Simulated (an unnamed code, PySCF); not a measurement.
Dimer: CH2O (SMILES C=O) (first 4 atoms) with CH2O (SMILES C=O); geometry from B3LYP-D3(BJ)/def2-TZVP.
(charge 0, multiplicity 1):
```xyz
8

C      0.434    -0.154    -0.140
O     -0.145     0.898    -0.222
H     -0.100    -1.121    -0.140
H      1.536    -0.216    -0.081
C     -0.074     0.585     2.862
O      0.492    -0.422     2.527
H     -0.238     0.824     3.928
H     -0.453     1.309     2.118
```

Counterpoise-corrected where a basis set is named; no monomer relaxation. Rows marked so take none.

Cores are frozen in the correlated methods. CBS: X⁻³ extrapolation of the correlation energy, Hartree–Fock from the larger set. Rows in 3-21G, 6-311+G** carry no dispersion term and start afresh at each structure.

The values were computed with the unnamed code (Gaussian basis) for Hartree–Fock, density functionals and correlated methods; PySCF for 3-21G rows, 6-311+G** rows, the dispersion terms. Each number belongs to the level named beside it.

```tsv
level	interaction energy (kcal/mol)
HF/3-21G (no counterpoise)	-5.72
HF/aug-cc-pVTZ	-2.26
r2SCAN/def2-TZVPPD	-4.95
B97M-V/def2-TZVPPD	-4.92
B3LYP/6-311+G** (no counterpoise)	-3.17
B3LYP-D3(BJ)/def2-TZVPPD	[?]
MP2/CBS(aug-cc-pVTZ, aug-cc-pVQZ)	-4.47
CCSD(T)/aug-cc-pVTZ	[?]
MP2/CBS(aug-cc-pVTZ, aug-cc-pVQZ) + ΔCCSD(T)/aug-cc-pVTZ	-4.45
```

### Question
Complete the blanks.

### Answer

- B3LYP-D3(BJ)/def2-TZVPPD, interaction energy (kcal/mol): -4.73
- CCSD(T)/aug-cc-pVTZ, interaction energy (kcal/mol): -4.11

The unnamed code is an electronic-structure program.
